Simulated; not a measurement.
Input file:

```yaml
crystal:
  periodic: [false, false, false]
  atoms:
    - {symbol: C, position_ang: [0.000000, 0.000000, 0.211400]}
    - {symbol: Be, position_ang: [0.000000, 0.000000, -1.412800]}
    - {symbol: H, position_ang: [0.000000, 0.000000, 1.201400]}
basis:
  gaussian: {orbitals: 6-31G}
magnetization: {spin_polarized: false, initial_magnetization: 1}
correlation: {method: ccsdtq, electrons: outside_noble_gas}
```

```sh
$ dft run in.yaml --threads 1 --pin off --events-out ev --progress --plain --max-ram 2393MiB
```

Log:

```
439 factors; integrals over basis functions are off by at most 1.1e-7 eV
mean field evaluation 1: about -1435.1183 eV, gradient 2.2e1 eV
mean field evaluation 2: about -1435.1189 eV, gradient 2.2e1 eV
mean field evaluation 4: about -1437.7677 eV, gradient 1.2e1 eV
mean field evaluation 8: about -1438.5350 eV, gradient 2.4e-1 eV
mean field evaluation 16: about -1437.7278 eV, gradient 1.5e0 eV
mean field evaluation 32: about -1435.1183 eV, gradient 2.2e1 eV
mean field evaluation 64: about -1437.8109 eV, gradient 6.3e-1 eV
mean field evaluation 96: about -1435.2671 eV, gradient 5.9e-4 eV
mean field evaluation 128: about -1437.7591 eV, gradient 1.0e0 eV
mean field evaluation 160: about -1429.0775 eV, gradient 3.9e-1 eV
...
mean field -1438.53532621 eV, -52.8651981641 hartree, gradient 3.4e-6 eV, S^2 0.750000; 11 other end points of the search recorded, 0 dependent functions left out
...
determinant -1438.53532621 eV, -52.8651981641 hartree, with singles and doubles -1440.95463611 eV, -52.9541061628 hartree
determinant -1437.80598216 eV, -52.8383952644 hartree, with singles and doubles -1441.17594334 eV, -52.9622390535 hartree
determinant -1435.26560469 eV, -52.7450381144 hartree, with singles and doubles -1437.85937667 eV, -52.8403574764 hartree
determinant -1438.53532621 eV, -52.8651981641 hartree, with singles and doubles -1440.99192808 eV, -52.9554766176 hartree
determinant -1437.80598216 eV, -52.8383952644 hartree, with singles and doubles -1441.18273219 eV, -52.9624885394 hartree
unrestricted determinant -1440.52110016 eV, -52.9381740105 hartree, S^2 1.7638
2 core orbitals not correlated: weight in the atoms' cores, before any rotation towards them, 1.000 or more for the frozen orbitals, at most 0.000 for the correlated occupied ones
reference -1437.80598216 eV, -52.8383952644 hartree; 4, 3 occupied and 14, 15 virtual orbitals, 439 factors
second order -2.82394526 eV of doubles, -0.01669210 eV of singles
...
cycle  17  -3.55674686 eV  change   -1.8e-5 eV  update   2.7e-5
cycle  18  -3.55676918 eV  change   -2.2e-5 eV  update   1.7e-5
cycle  19  -3.55677392 eV  change   -4.7e-6 eV  update   1.0e-5
cycle  20  -3.55677060 eV  change    3.3e-6 eV  update   5.6e-6
cycle  21  -3.55677320 eV  change   -2.6e-6 eV  update   3.6e-6
cycle  22  -3.55677252 eV  change    6.8e-7 eV  update   2.4e-6
cycle  23  -3.55677222 eV  change    3.0e-7 eV  update   1.7e-6
cycle  24  -3.55677299 eV  change   -7.7e-7 eV  update   1.4e-6
cycle  25  -3.55677404 eV  change   -1.1e-6 eV  update   8.6e-7
cycle  26  -3.55677413 eV  change   -8.9e-8 eV  update   4.6e-7
Total energy: -1441.36275629 eV, -52.9691043028 hartree
```

The determinant lies 0.73 eV above the lowest one of its kind in the log.

Ran on 1 thread of AMD EPYC 7B13, shared host: 26 s wall, 0.21 GiB peak host memory.
